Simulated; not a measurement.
Job for the program: R-PBE0/def2-TZVPPD on H2O (SMILES O). Files ending in .json are basis or fitting sets from the Basis Set Exchange.

Input:
```yaml
crystal:
  periodic: [false, false, false]
  atoms:
    - {symbol: O, position_ang: [0.50566974, -0.09015434, 0.61049798]}
    - {symbol: H, position_ang: [0.60674307, 0.85034152, 0.42235976]}
    - {symbol: H, position_ang: [-0.36268329, -0.33460216, 0.26937976]}
basis:
  gaussian:
    orbitals: def2-TZVPPD.json
hamiltonian:
  xc: {name: PBE0}
scf: {lower_state_search: off}
```

### Question
Give the final energy of this run.

### Answer
-76.3832 hartree.
